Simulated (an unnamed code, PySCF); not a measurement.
Molecule: CH₂N, charge 0, multiplicity 2. It need not be the lowest isomer of its formula. 
Coordinates optimised at B3LYP-D3(BJ)/def2-TZVP (unnamed code):
SMILES: C=[N]
```xyz
4

N      0.6782     0.2132     0.1933
C     -0.4611    -0.1449    -0.1314
H     -0.6437    -1.1146    -0.6137
H     -1.3376     0.4917     0.0492
```
Charge 0, spin multiplicity 2.

Dipole moments at this geometry, in debye (magnitudes).

```
level                 program  dipole (D)
--------------------  -------  ----------
HF/def2-TZVPD           PySCF  (withheld)
PBE/def2-TZVPD        unnamed        2.47
BP86/def2-TZVPD         PySCF        2.47
TPSS/def2-TZVPD         PySCF        2.45
M06-L/def2-TZVPD        PySCF        2.36
B3LYP/def2-TZVPD        PySCF        2.51
BHLYP/def2-TZVPD      unnamed        2.54
M06-2X/def2-TZVPD       PySCF        2.49
HSE06/def2-TZVPD      unnamed        2.49
CAM-B3LYP/def2-TZVPD  unnamed        2.55
LC-wPBE/def2-TZVPD    unnamed        2.56
wB97X-V/def2-TZVPD    unnamed        2.54
CCSD(T)/aug-cc-pVDZ   unnamed  (withheld)
```

**Question.** Fill in the missing entries.

**Answer.** 
- HF/def2-TZVPD, dipole (D): 2.47
- CCSD(T)/aug-cc-pVDZ, dipole (D): 2.45
